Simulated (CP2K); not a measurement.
# PM6 run of C5H11Cl (1-chloro-3-methylbutane), part 2 of 2

CP2K 2026.2. The steps go on from the part before.

### 3 The triplet, same level

qs.inp reads:

```
&GLOBAL
 PROJECT qs
 RUN_TYPE ENERGY
 PRINT_LEVEL MEDIUM
&END GLOBAL

&FORCE_EVAL
 METHOD QS
 &DFT
  MULTIPLICITY 3
  LSD T
  &QS
   METHOD PM6
   EPS_DEFAULT 1.0E-10
   &SE
    &COULOMB
     CUTOFF [angstrom] 50
     RC_RANGE [angstrom] 0
    &END COULOMB
    &EXCHANGE
     CUTOFF [angstrom] 50
     RC_RANGE [angstrom] 0
    &END EXCHANGE
   &END SE
  &END QS
  ! isolated system
  &POISSON
   PERIODIC NONE
   POISSON_SOLVER ANALYTIC
  &END POISSON
  &SCF
   SCF_GUESS ATOMIC
   EPS_SCF 1.0E-07
   MAX_SCF 50
   &OT
    MINIMIZER DIIS
    PRECONDITIONER FULL_ALL
   &END OT
   &OUTER_SCF
    EPS_SCF 1.0E-07
    MAX_SCF 5
   &END OUTER_SCF
  &END SCF
  ! extra output
  &PRINT
   &MOMENTS
    PERIODIC F
    REFERENCE COM
    MAX_MOMENT 1
   &END MOMENTS
   &MO_CUBES
    NLUMO 3
    NHOMO -1
    WRITE_CUBE F
   &END MO_CUBES
   &HIRSHFELD OFF
   &END HIRSHFELD
  &END PRINT
 &END DFT
 ! atoms, cell and kinds
 &SUBSYS
  &CELL
   ABC 15.7 17.1 15.3
   PERIODIC NONE
  &END CELL
  &COORD
   C      6.994385     6.682525     7.444400
   C      7.649125     7.976345     7.924130
   C      9.026425     7.677845     8.511700
   C      7.732305     8.970855     6.759490
   C      8.169935    10.369405     7.160210
   Cl     6.987175    11.124205     8.268670
   H      5.999805     6.875735     7.049030
   H      7.592855     6.221955     6.660770
   H      6.903245     5.975795     8.265530
   H      7.020845     8.414655     8.705910
   H      9.700195     7.313755     7.738360
   H      8.945615     6.914175     9.281600
   H      9.464465     8.562715     8.965870
   H      8.445625     8.599855     6.018400
   H      6.753755     9.036145     6.278950
   H      8.232305    11.022485     6.289640
   H      9.125545    10.364805     7.681500
  &END COORD
 &END SUBSYS
&END FORCE_EVAL
```

Run with:

```console
$ OMP_NUM_THREADS=1 cp2k.psmp -i qs.inp > qs.out 2>&1
```

The log of the run:

```text
CP2K| version string:                                       CP2K version 2026.2
 CP2K| Input file name                                                    qs.inp

 GLOBAL| Basis set file name                                           BASIS_SET
 GLOBAL| Potential file name                                           POTENTIAL
 GLOBAL| Coordinate file name                                      __STD_INPUT__
 GLOBAL| Method name                                                        CP2K
 GLOBAL| Project name                                                         qs
 GLOBAL| Run type                                                         ENERGY
 GLOBAL| FFT library                                                       FFTW3
 GLOBAL| Diagonalization library                                       ScaLAPACK
 GLOBAL| Global print level                                               MEDIUM
 GLOBAL| Total number of message passing processes                             1
 GLOBAL| Number of threads for this process                                    1
 GLOBAL| CPU model name                          Intel(R) Xeon(R) Platinum 8488C

 CELL| Volume [angstrom^3]:                                          4107.591000
 CELL| Vector a [angstrom]:      15.700     0.000     0.000   |a| =    15.700000
 CELL| Vector b [angstrom]:       0.000    17.100     0.000   |b| =    17.100000
 CELL| Vector c [angstrom]:       0.000     0.000    15.300   |c| =    15.300000
 CELL| Angle (b,c), alpha [degree]:                                    90.000000
 CELL| Angle (a,c), beta  [degree]:                                    90.000000
 CELL| Angle (a,b), gamma [degree]:                                    90.000000
 CELL| Numerically orthorhombic:                                             YES
 CELL| Periodicity                                                          NONE

 GENERATE|  Preliminary Number of Bonds generated:                             0
 GENERATE|  Achieved consistency in connectivity generation.

                                   2008 - 2015

 SEMIEMPIRICAL|                             Coulomb Integral cutoff/taper values
 SEMIEMPIRICAL| Cutoff [a.u.]                                             94.486
 SEMIEMPIRICAL| Taper  [a.u.]                                             94.486
 SEMIEMPIRICAL| Range  [a.u.]                                              0.000

 SEMIEMPIRICAL|                            Exchange Integral cutoff/taper values
 SEMIEMPIRICAL| Cutoff [a.u.]                                             94.486
 SEMIEMPIRICAL| Taper  [a.u.]                                             94.486
 SEMIEMPIRICAL| Range  [a.u.]                                              0.000

 ATOMIC KIND INFORMATION

  1. Atomic kind: C                                     Number of atoms:       5

     Orbital Basis Set                                             Carbon_STO-6G

       Number of orbital shell sets:                                           2
       Number of orbital shells:                                               2
       Number of primitive Cartesian functions:                               12
       Number of Cartesian basis functions:                                    4
       Number of spherical basis functions:                                    4
       Norm type:                                                              2

     AE Potential information for                                         Carbon
       Gaussian exponent of the core charge distribution:               3.373250
       Electronic configuration (s p d ...):                       2   2   0   0

  2. Atomic kind: Cl                                    Number of atoms:       1

     Orbital Basis Set                                           Chlorine_STO-6G

       Number of orbital shell sets:                                           3
       Number of orbital shells:                                               3
       Number of primitive Cartesian functions:                               18
       Number of Cartesian basis functions:                                   10
       Number of spherical basis functions:                                    9
       Norm type:                                                              2

     AE Potential information for                                       Chlorine
       Gaussian exponent of the core charge distribution:               2.040608
       Electronic configuration (s p d ...):                       2   5   0   0

  3. Atomic kind: H                                     Number of atoms:      11

     Orbital Basis Set                                           Hydrogen_STO-6G

       Number of orbital shell sets:                                           1
       Number of orbital shells:                                               1
       Number of primitive Cartesian functions:                                6
       Number of Cartesian basis functions:                                    1
       Number of spherical basis functions:                                    1
       Norm type:                                                              2

     AE Potential information for                                       Hydrogen
       Gaussian exponent of the core charge distribution:              12.500000
       Electronic configuration (s p d ...):                       1   0   0   0

 MOLECULE KIND INFORMATION

 All atoms are their own molecule, skipping detailed information

 TOTAL NUMBERS AND MAXIMUM NUMBERS

  Total number of            - Atomic kinds:                                   3
                             - Atoms:                                         17
                             - Shell sets:                                    24
                             - Shells:                                        24
                             - Primitive Cartesian functions:                144
                             - Cartesian basis functions:                     41
                             - Spherical basis functions:                     40

  Maximum angular momentum of the orbital basis functions:                     2

 MODULE QUICKSTEP: ATOMIC COORDINATES IN ANGSTROM

   Atom Kind Element         X             Y             Z       Z(eff)     Mass
      1    1 C     6      6.994385      6.682525      7.444400   4.0000  12.0107
      2    1 C     6      7.649125      7.976345      7.924130   4.0000  12.0107
      3    1 C     6      9.026425      7.677845      8.511700   4.0000  12.0107
      4    1 C     6      7.732305      8.970855      6.759490   4.0000  12.0107
      5    1 C     6      8.169935     10.369405      7.160210   4.0000  12.0107
      6    2 Cl   17      6.987175     11.124205      8.268670   7.0000  35.4530
[... 9 lines of this table left out ...]
     16    3 H     1      8.232305     11.022485      6.289640   1.0000   1.0079
     17    3 H     1      9.125545     10.364805      7.681500   1.0000   1.0079

 SCF PARAMETERS         Density guess:                                    ATOMIC
                        --------------------------------------------------------
                        max_scf:                                              50
                        max_scf_history:                                       0
                        max_diis:                                              4
                        --------------------------------------------------------
                        eps_scf:                                        1.00E-07
                        eps_scf_history:                                0.00E+00
                        eps_diis:                                       0.00E+00
                        eps_eigval:                                     1.00E-05
                        --------------------------------------------------------
                        level_shift [a.u.]:                             0.000000
                        --------------------------------------------------------
                        Outer loop SCF in use
                        No variables optimised in outer loop
                        eps_scf                                         1.00E-07
                        max_scf                                                5
                        No outer loop optimization
                        step_size                                       5.00E-01

 PW_GRID| Information for grid number                                          1
 PW_GRID| Cutoff [a.u.]                                                      1.0
 PW_GRID| spherical cutoff:                                                   NO
 PW_GRID|   Bounds   1             -7       7                Points:          15
 PW_GRID|   Bounds   2             -7       7                Points:          15
 PW_GRID|   Bounds   3             -7       7                Points:          15
 PW_GRID| Volume element (a.u.^3)   8.213         Volume (a.u.^3)     27719.3984
 PW_GRID| Grid span                                                    FULLSPACE

 POISSON| Solver                                                        ANALYTIC
 POISSON| Periodicity                                                       NONE

 Extrapolation method: initial_guess

 Spin 1

 Number of electrons:                                                         20
 Number of occupied orbitals:                                                 20
 Number of molecular orbitals:                                                20

 Spin 2

 Number of electrons:                                                         18
 Number of occupied orbitals:                                                 18
 Number of molecular orbitals:                                                18

 Number of orbital functions:                                                 40
 Number of independent orbital functions:                                     40

 SCF WAVEFUNCTION OPTIMIZATION

  ----------------------------------- OT ---------------------------------------
  Minimizer      : DIIS                : direct inversion
                                         in the iterative subspace
                                         using   7 DIIS vectors
                                         safer DIIS on
  Preconditioner : FULL_ALL            : diagonalization, state selective
  Precond_solver : DEFAULT
  stepsize       :    0.15000000                  energy_gap     :    0.08000000
  eps_taylor     :   0.10000E-15                  max_taylor     :             4
  ----------------------------------- OT ---------------------------------------

  Step     Update method      Time    Convergence         Total energy    Change
  ------------------------------------------------------------------------------
     1 OT DIIS     0.15E+00    0.0     0.15103006       -28.0101506960 -2.80E+01
     2 OT DIIS     0.15E+00    0.0     0.12424873       -32.0843529271 -4.07E+00
     3 OT DIIS     0.15E+00    0.0     0.10065191       -33.8236576839 -1.74E+00
     4 OT DIIS     0.15E+00    0.0     0.08486429       -34.9247369127 -1.10E+00
     5 OT DIIS     0.15E+00    0.0     0.06038490       -35.7994467331 -8.75E-01
     6 OT DIIS     0.15E+00    0.0     0.05665633       -36.2887261672 -4.89E-01
[... 42 lines of this table left out ...]
    49 OT DIIS     0.15E+00    0.0     0.00069091       -37.2473131508 -3.65E-04
    50 OT DIIS     0.15E+00    0.0     0.00061244       -37.2475935668 -2.80E-04

  Leaving inner SCF loop after reaching    50 steps.

  Core-core repulsion energy [eV]:                           3491.96323775343171
  Core Hamiltonian energy [eV]:                             -1598.38859851707389
  Two-electron integral energy [eV]:                        -5814.26641102921349
  Electronic energy [eV]:                                   -4505.52180403168040

  Total energy [eV]:                                        -1013.55856627824869

  Atomic reference energy [eV]:                              1015.79631539478657
  Heat of formation [kcal/mol]:                                51.60372462626486

  outer SCF iter =    1 RMS gradient =   0.61E-03 energy =        -37.2475935668

  ----------------------------------- OT ---------------------------------------
  Minimizer      : DIIS                : direct inversion
                                         in the iterative subspace
                                         using   7 DIIS vectors
                                         safer DIIS on
  Preconditioner : FULL_ALL            : diagonalization, state selective
  Precond_solver : DEFAULT
  stepsize       :    0.15000000                  energy_gap     :    0.08000000
  eps_taylor     :   0.10000E-15                  max_taylor     :             4
  ----------------------------------- OT ---------------------------------------

  Step     Update method      Time    Convergence         Total energy    Change
  ------------------------------------------------------------------------------
     1 OT DIIS     0.15E+00    0.0     0.00231276       -37.2477965204 -2.03E-04
     2 OT DIIS     0.15E+00    0.0     0.00183180       -37.2488882727 -1.09E-03
     3 OT DIIS     0.15E+00    0.0     0.00048428       -37.2507567460 -1.87E-03
     4 OT DIIS     0.15E+00    0.0     0.00024351       -37.2509793704 -2.23E-04
     5 OT DIIS     0.15E+00    0.0     0.00020657       -37.2510178178 -3.84E-05
     6 OT DIIS     0.15E+00    0.0     0.00014981       -37.2510746217 -5.68E-05
[... 15 lines of this table left out ...]
    22 OT DIIS     0.15E+00    0.0     0.00000027       -37.2516106304 -2.03E-11
    23 OT DIIS     0.15E+00    0.0     0.00000007       -37.2516106305 -9.01E-11

  *** SCF run converged in    23 steps ***

  Core-core repulsion energy [eV]:                           3491.96323775343171
  Core Hamiltonian energy [eV]:                             -1599.86110406455555
  Two-electron integral energy [eV]:                        -5811.54001965956468
  Electronic energy [eV]:                                   -4505.63111389433743

  Total energy [eV]:                                        -1013.66787614090606

  Atomic reference energy [eV]:                              1015.79631539478657
  Heat of formation [kcal/mol]:                                49.08297911023841

  outer SCF iter =    2 RMS gradient =   0.73E-07 energy =        -37.2516106305
  outer SCF loop converged in   2 iterations or   73 steps

 POPULATION ANALYSIS

 # Atom  Element  Kind  Atomic population (alpha,beta)   Net charge  Spin moment
      1     C        1           2.252907     2.254050    -0.506957    -0.001144
      2     C        1           1.993024     1.985007     0.021969     0.008017
      3     C        1           2.248460     2.248714    -0.497174    -0.000254
      4     C        1           2.105791     2.141895    -0.247686    -0.036104
      5     C        1           2.667099     1.939271    -0.606370     0.727829
      6     Cl       2           4.001069     2.760161     0.238771     1.240908
[... 9 lines of this table left out ...]
     16     H        3           0.426429     0.401093     0.172478     0.025336
     17     H        3           0.422681     0.402692     0.174627     0.019988
 # Total charge and spin        20.000000    18.000000    -0.000000

 SE_DIPOLE| Dipole type                                             non-periodic
 SE_DIPOLE| Moment [a.u.]           0.07227817      -0.12356428      -0.08264948
 SE_DIPOLE| Moment [Debye]          0.18371278      -0.31406905      -0.21007400
 SE_DIPOLE| Derivative [a.u.]       0.00000000       0.00000000       0.00000000

 *** WARNING in qs_scf_post_se.F:140 :: Printing of MO cube files not ***
 *** implemented for Semi-Empirical method.                           ***

 ENERGY| Total FORCE_EVAL ( QS ) energy [hartree]            -37.251610630477856

 MEMORY| Estimated peak process memory [MiB]                                 189

 -------------------------------------------------------------------------------
 ----                             MULTIGRID INFO                            ----
 -------------------------------------------------------------------------------
 total grid count     :          1332              cutoff [a.u.]            1.00

 -------------------------------------------------------------------------------
 -                                                                             -
 -                                T I M I N G                                  -
 -                                                                             -
 -------------------------------------------------------------------------------
 SUBROUTINE                       CALLS  ASD         SELF TIME        TOTAL TIME
                                MAXIMUM       AVERAGE  MAXIMUM  AVERAGE  MAXIMUM
 CP2K                                 1  1.0    0.005    0.005    1.731    1.731
 qs_energies                          1  2.0    0.000    0.000    1.720    1.720
 scf_env_do_scf                       1  3.0    0.000    0.000    1.714    1.714
 scf_env_do_scf_inner_loop           73  4.0    0.006    0.006    1.681    1.681
 qs_scf_new_mos                      73  5.0    0.001    0.001    1.513    1.513
 qs_scf_loop_do_ot                   73  6.0    0.001    0.001    1.513    1.513
 ot_scf_mini                         73  7.0    0.002    0.002    1.440    1.440
 dbcsr_multiply_generic            3199 10.3    0.073    0.073    1.287    1.287
 ot_mini                             73  8.0    0.001    0.001    0.959    0.959
 qs_ot_get_derivative               146  9.0    0.001    0.001    0.737    0.737
 make_m2s                          6398 11.3    0.040    0.040    0.646    0.646
 qs_ot_get_derivative_diag          113 10.0    0.002    0.002    0.445    0.445
 make_images                       6398 12.3    0.091    0.091    0.403    0.403
 qs_ot_get_p                        150  7.9    0.001    0.001    0.362    0.362
 multiply_cannon                   3199 11.3    0.136    0.136    0.288    0.288
 -------------------------------------------------------------------------------

 -------------------------------------------------------------------------------
```

Wall time 2.8 s (1 thread of Intel Xeon Platinum 8488C (Sapphire Rapids), shared host); peak memory 0.19 GiB.

### 4 Results

What follows sums up all 2 parts.

At PM6:

```
                                        quantity           value
                           singlet: total energy    -37.39075 Eh
                          singlet: dipole moment          2.24 D
                      singlet: heat of formation  -38.2 kcal/mol
                           triplet: total energy    -37.25161 Eh
                          triplet: dipole moment          0.42 D
                      triplet: heat of formation   49.1 kcal/mol
vertical energy of the triplet above the singlet        3.786 eV
```

At this shape the triplet lies 3.79 eV (365 kJ/mol) above the singlet.
